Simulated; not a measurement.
We consider 1T (CdI2-type) ZrTe2, described by LDA (plane waves, PAW).

Run with plane-wave cutoff 520 eV, 18×18×8 k mesh (along the axes of the cell as run), Fermi–Dirac smearing 0.05 eV, scalar-relativistic PAW data made under PBE.

Properties against volume:

Shape and atoms are relaxed at each volume.

| V (Å³/atom) | P (GPa) | c (Å) | a (Å) |
|---|---|---|---|
| 26.543 | 1.74 | 6.400 | 3.790 |
| 27.096 | 0.79 | 6.443 | 3.817 |
| 27.649 | 0.00 | 6.494 | 3.841 |
| 28.202 | -0.67 | 6.546 | 3.863 |
| 28.755 | -1.20 | 6.609 | 3.882 |

Note: the relaxation could not lower the start's symmetry, so the cell can be a saddle point above a distorted one; the bulk modulus comes from volumes at which shape and atoms were relaxed.

The program is an electronic-structure code.
